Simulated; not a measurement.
**Loss of H2O: C3H7O → C3H5 + H2O**

Species: C3H7O `CC(C)[O]`, doublet; C3H5 `[CH2]C=C`, doublet; H2O (water) `O`, singlet. 

Shapes, held fixed at every level: PBE0-D4/def2-TZVP. Flexible molecules stand in one conformer, not always the lowest. Programs: an electronic-structure code. The zero-point and thermal change to 298 K, harmonic and unscaled (PBE0-D4/def2-TZVP), is -10.2 kJ/mol.

**Question.** Estimate ΔH(298 K) of this reaction.

**Answer.** B2PLYP/def2-TZVPP gives ΔH(298 K) = -24.2 kJ/mol; the levels span -24.2 to +14.1. They disagree on the sign: 2 of 7 are positive. The median of the levels is -5.0. No measured value is set beside it here. Spin contamination: C3H5 (⟨S²⟩ up to 0.95). Open shells run unrestricted unless RO is named. Core time is wall time times threads, on shared x86 and Arm servers, and rough.

```csv
level,kind,ΔH(298 K) (kJ/mol),core time (sum over the molecules)
HF/def2-SVP,Hartree–Fock,+10.7,–
SPW92/def2-TZVPP,LDA,+14.1,13 s
PBE-D4/def2-TZVPP,GGA,-9.4,27 s
r2SCAN-D4/def2-TZVPP,meta-GGA,-11.7,53 s
BHLYP-D4/def2-TZVPP,global hybrid,-4.6,40 s
r2SCAN0-D4/def2-TZVPP,global hybrid,-5.0,58 s
B2PLYP/def2-TZVPP,double hybrid,-24.2,47 s
```

Cost: 24 timed runs behind this (inputs of 3 to 11 atoms) needed 0.15 s to 1.7 min of wall time each (median 2.9 s), on 2 to 4 threads (processor not recorded). Of these: PBE-D4/def2-TZVPP single point (3 runs), 0.25 to 5.5 s each; PBE0-D4/def2-TZVP vibrational analysis (3 runs), 0.8 s to 1.7 min each. This isn't a like-for-like benchmark. The program was a development build.
